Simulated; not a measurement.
System: BF (charge 0, singlet). 
Coordinates optimised at B3LYP-D3(BJ)/def2-TZVP:
```
B
F 1 1.2649
```
Charge 0, spin multiplicity 1.

Computed values are from the program. Valence correlation only, unless marked. Open shells are spin-unrestricted. No spin-orbit coupling. Non-relativistic. CBS marks a two-point X^-3 extrapolation of the correlation energy; Hartree-Fock from the larger set (for Q and 5 zeta extrapolated as (X+1)exp(-9√X)).

atomisation energy De: 181.8 kcal/mol at CCSD(T)/CBS(cc-pVQZ,cc-pV5Z)
vertical ionisation energy (to the doublet): 11.18 eV at CCSD(T)/CBS(aug-cc-pVTZ,aug-cc-pVQZ)
total energy: -124.5614 Eh at CCSD(T)/CBS(cc-pVQZ,cc-pV5Z)
dipole moment: 0.88 D at CCSD(T)/aug-cc-pVDZ
T1 diagnostic: 0.015 at CCSD/cc-pV5Z
